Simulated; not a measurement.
# [NO2]− (SMILES O=N[O-]): levels of theory compared

Wanted: a comparison of 6 runs (CAM-B3LYP/STO-3G, PBE/STO-3G, r2SCAN0/STO-3G, wB97M-V/STO-3G, CCSDT(Q)/STO-3G, CCSDT/STO-3G) of [NO2]−. 

The calculation is run with an electronic-structure code.

12 further runs of the same task are left out: 10 that didn't finish, 2 set aside as unsound or not needed.

### Step 1. The system as given

[NO2]−: 3 atoms, total charge -1, spin state singlet. SMILES: `O=N[O-]`. The O3–N2 distance was set to 1.908 Å, away from the relaxed value.

Bond lengths: O1–N2 1.272 Å. A long bond or contact: N2–O3 1.908 Å.

### Step 2. A single-point energy at CAM-B3LYP/STO-3G (run 1)

File job.yaml:

```yaml
crystal:
  periodic: [false, false, false]
  atoms:
    - {symbol: O, position_ang: [0.828659, 1.274139, 0.597068]}
    - {symbol: "N", position_ang: [0.826579, 0.010159, 0.455818]}
    - {symbol: O, position_ang: [-0.662520, -0.766520, -0.449410]}
basis:
  gaussian: {orbitals: STO-3G}
total_charge: -1
hamiltonian: {xc: {name: CAM-B3LYP}}
accuracy: high
```

Launch:

```console
dft run job.yaml --threads 1 --pin off --max-ram 2610MiB --events-out events.jsonl --progress --plain --runs-dir runs
```

Standard output:

```text
Warning: RAYON_NUM_THREADS=1 ignored (pool sized by the plan → 1); use --threads N
Functional definition: CAM-B3LYP
  name "CAM-B3LYP"
  parameter alpha = 0.19
  parameter beta = 0.46
  parameter omega = 0.33/bohr
  parameter ac = 0.81
  exchange = (1 - alpha - beta)*b88_x + beta*b88_x_sr(omega) + alpha*exact_x + beta*exact_x_lr(omega)
  correlation = (1 - ac)*vwn5_c + ac*lyp_c
250 factors; integrals over basis functions are off by at most 3.9e-8 eV
130 factors; integrals over basis functions are off by at most 6.9e-10 eV
mean field evaluation 1: about -5479.0248 eV, gradient 4.8e1 eV
mean field evaluation 2: about -5242.8151 eV, gradient 1.0e2 eV
mean field evaluation 4: about -5467.5181 eV, gradient 5.1e1 eV
mean field evaluation 8: about -5494.9350 eV, gradient 1.9e-1 eV
mean field evaluation 16: about -5494.9030 eV, gradient 2.9e-8 eV
mean field -5494.90298642 eV, -201.9339601721 hartree, gradient 2.9e-8 eV, S^2 0.000000; 0 other end points of the search recorded, 0 dependent functions left out
reference -5494.90299473 eV, -201.9339604773 hartree; 12, 12 occupied and 3, 3 virtual orbitals, 250 factors
Total energy: -5494.90299473 eV, -201.9339604773 hartree
```

Run time: 0.83 s. Hardware: 1 thread of Arm Neoverse V1, shared host.

### Step 3. The energy at PBE/STO-3G (run 2)

File job.yaml:

```yaml
basis:
  gaussian:
    orbitals: STO-3G
crystal:
  periodic: [false, false, false]
  atoms:
    - symbol: O
      position_ang: [0.828659, 1.274139, 0.597068]
    - symbol: N
      position_ang: [0.826579, 0.010159, 0.455818]
    - symbol: O
      position_ang: [-0.662520, -0.766520, -0.449410]
total_charge: -1
accuracy: high
hamiltonian:
  xc: {name: PBE}
```

Launch:

```console
dft run job.yaml --threads 1 --pin off --max-ram 2610MiB --events-out events.jsonl --progress --plain --runs-dir runs
```

Standard output:

```text
Warning: RAYON_NUM_THREADS=1 ignored (pool sized by the plan → 1); use --threads N
Functional definition: PBE
  name "PBE"
  parameter kappa = 0.804
  parameter beta = 0.06672455060314922
  exchange = pbe_x(kappa = kappa, mu = beta*pi^2/3)
  correlation = pbe_c(beta = beta)
250 factors; integrals over basis functions are off by at most 3.9e-8 eV
mean field evaluation 1: about -5476.7065 eV, gradient 5.7e1 eV
mean field evaluation 2: about -5229.7782 eV, gradient 7.3e1 eV
mean field evaluation 4: about -5489.1808 eV, gradient 3.7e1 eV
mean field evaluation 8: about -5489.1086 eV, gradient 3.7e1 eV
mean field evaluation 16: about -5493.4992 eV, gradient 7.9e-7 eV
mean field evaluation 32: about -5491.3227 eV, gradient 1.8e0 eV
mean field -5493.49923998 eV, -201.8823734419 hartree, gradient 1.3e-8 eV, S^2 0.000000; 6 other end points of the search recorded, 0 dependent functions left out
reference -5493.49924082 eV, -201.8823734726 hartree; 12, 12 occupied and 3, 3 virtual orbitals, 250 factors
Total energy: -5493.49924082 eV, -201.8823734726 hartree
```

Wall time 1.6 s (1 thread of Arm Neoverse V1, shared host).

Run 3 isn't shown in full; the table further down has it.

### Step 4. The energy at wB97M-V/STO-3G (run 4)

File molecule.yaml:

```yaml
crystal:
  periodic: [false, false, false]
  atoms:
    - {symbol: O, position_ang: [0.828659, 1.274139, 0.597068]}
    - {symbol: N, position_ang: [0.826579, 0.010159, 0.455818]}
    - {symbol: O, position_ang: [-0.662520, -0.766520, -0.449410]}
basis:
  gaussian:
    orbitals: STO-3G
total_charge: -1
hamiltonian:
  xc: {name: wB97M-V}
accuracy: high
```

Launch:

```console
dft run molecule.yaml --threads 1 --pin off --max-ram 2610MiB --events-out events.jsonl --progress --plain --runs-dir runs
```

Standard output, shortened:

```text
Warning: RAYON_NUM_THREADS=1 ignored (pool sized by the plan → 1); use --threads N
Functional definition: wB97M-V
  name "wB97M-V"
[...]
  gx(w, u) = 1 - cx + cx01*u + cx10*w
  gss(w, u) = css00 + css04*u^4 + css10*w + css20*w^2 + css43*w^4*u^3
  gos(w, u) = cos00 + cos10*w + (cos20 + cos21*u)*w^2 + (cos60 + cos61*u)*w^6
[...]
      + integral(e_c_pw_mod_opposite_spin*gos(b97_w_opposite, b97_u_opposite)) + vv10(b, c)
250 factors; integrals over basis functions are off by at most 3.9e-8 eV
119 factors; integrals over basis functions are off by at most 9.1e-10 eV
[...]
mean field -5497.55446498 eV, -202.0314002116 hartree, gradient 6.3e-8 eV, S^2 0.000000; 0 other end points of the search recorded, 0 dependent functions left out
reference -5497.55446589 eV, -202.0314002453 hartree; 12, 12 occupied and 3, 3 virtual orbitals, 250 factors
Total energy: -5497.55446589 eV, -202.0314002453 hartree
```

Run time: 9.6 s. Hardware: 1 thread of Arm Neoverse V1, shared host; peak memory 0.2 GiB.

Run 5 isn't shown in full; the table further down has it.

### Step 5. A single-point energy at CCSDT/STO-3G (run 6)

File job.yaml:

```yaml
crystal:
  periodic: [false, false, false]
  atoms:
    - {symbol: O, position_ang: [0.828659, 1.274139, 0.597068]}
    - {symbol: "N", position_ang: [0.826579, 0.010159, 0.455818]}
    - {symbol: O, position_ang: [-0.662520, -0.766520, -0.449410]}
basis:
  gaussian: {orbitals: STO-3G}
total_charge: -1
correlation: {method: ccsdt, frozen_orbitals: {"N": 1, O: 1}}
accuracy: high
scf: {omitted_lower_state_checks: [cluster_reference, increment]}
```

Launch:

```console
dft run job.yaml --threads 1 --pin off --max-ram 2610MiB --events-out events.jsonl --progress --plain --runs-dir runs
```

Standard output:

```text
Warning: RAYON_NUM_THREADS=1 ignored (pool sized by the plan → 1); use --threads N
[... 15 lines left out ...]
3 core orbitals not correlated: weight in the atoms' cores, before any rotation towards them, 1.000 or more for the frozen orbitals, at most 0.000 for the correlated occupied ones
[... 109 lines left out ...]
Total energy: -5475.00709438 eV, -201.2027996255 hartree
Checks for a lower state left out: cluster_reference, increment
```

It took 0.81 s on 1 thread of Arm Neoverse V1, shared host.

### Step 6. All runs side by side

| run | level | frozen core orbitals | energy (Eh) | wall time |
| --- | --- | --- | --- | --- |
| 1 | CAM-B3LYP/STO-3G | – | -201.933960 | 0.83 s |
| 2 | PBE/STO-3G | – | -201.882373 | 1.6 s |
| 3 | r2SCAN0/STO-3G | – | -201.941570 | 1.8 s |
| 4 | wB97M-V/STO-3G | – | -202.031400 | 9.6 s |
| 5 | CCSDT(Q)/STO-3G | 3 | -201.204657 | 1.1 s |
| 6 | CCSDT/STO-3G | 3 | -201.202800 | 0.81 s |

### Step 7. Outcome

| quantity | value |
| --- | --- |
| run 6: total energy | -201.20280 Eh |
| run 6: correlation energy (3 core orbitals frozen) | -163.2 mEh |
| run 6: T1 diagnostic | 0.062 |

In words: Totals of different functionals can't be ranked against each other. In runs 5, 6 the log says that unrestricted orbitals would lower the reference, so the values rest on an unstable closed-shell determinant (other closed-shell runs at this shape may share the fault). In runs 1, 2, 3, 4, 5, 6 the basis is minimal, so the values are rough. All runs together took 16 s, the longest 9.6 s.
